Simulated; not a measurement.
Input file for the program: R-B3LYP/def2-TZVPPD on H2S (SMILES S) with ghost functions, monomers drawn apart or pushed together. Files ending in .json are basis or fitting sets from the Basis Set Exchange.

Input:
```yaml
crystal:
  periodic: [false, false, false]
  atoms:
    - {symbol: S, position_ang: [0.57077193, -0.09255641, 5.30127163]}
    - {symbol: H, position_ang: [0.50802577, 1.01561382, 4.54665330]}
    - {symbol: H, position_ang: [0.58980802, -0.89074602, 4.22260593]}
basis:
  gaussian:
    orbitals: def2-TZVPPD.json
    ghost_atoms:
      - {symbol: C, position_ang: [-0.00797226, -0.05672570, 0.16889335]}
      - {symbol: H, position_ang: [-0.85349760, 0.21771153, 0.79809041]}
      - {symbol: H, position_ang: [-0.21597898, 0.22549257, -0.86207773]}
      - {symbol: H, position_ang: [0.88816304, 0.45909676, 0.51155769]}
      - {symbol: H, position_ang: [0.15033183, -1.13339962, 0.22228686]}
hamiltonian:
  xc: {name: B3LYP}
scf: {lower_state_search: off}
```

What total energy does the run end on?

-399.4280 hartree.
